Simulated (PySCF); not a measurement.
Gas-phase reaction: 4 AlH3 + 3 C4H8 (1-butene) = 4 Al(CH3)3

Method: PySCF energies plus ideal-gas RRHO corrections (1 bar). S°(298 K) at PBE0/def2-TZVP differs from the NASA 1993 table for C4H8 (1-butene) (-15 J/mol/K); whether the harmonic model or the table's entry is off was not settled. † marks an energy on the PBE0/def2-TZVP geometry and frequencies; other levels use their own. 6-31G* has spherical d functions here. All species are closed-shell singlets. B3LYP is the form with VWN-RPA correlation. Methyl groups turn as free rotors in Al(CH3)3. AlH3: computed as isolated molecules; such fragments, hydroxides, amides, oligomers or adducts are transient or little studied in the gas. The harmonic model lacks anharmonicity and excited electronic states, which grow with temperature; levels with a mode under 35 cm⁻¹ are left out. Internal rotation in C4H8 (1-butene) is treated as a harmonic vibration of one conformer, which makes the entropy rough.

```tsv
level	ΔE electronic, kJ	ΔH°(298 K), kJ	ΔS°(298 K), J/K	ΔG°(2000 K), kJ
B3LYP/def2-TZVP†	-769	-713	-316	-85
HF/6-31G*	-627	-570	-324	76
PBE/def2-SVP	-783	-727	-314	-102
PBE0/def2-SVP†	-809	-753	-316	-126
r2SCAN/def2-TZVP†	-868	-812	-316	-184
```
ΔH° is lowest at r2SCAN/def2-TZVP† and highest at HF/6-31G*. No reference value is set beside these.
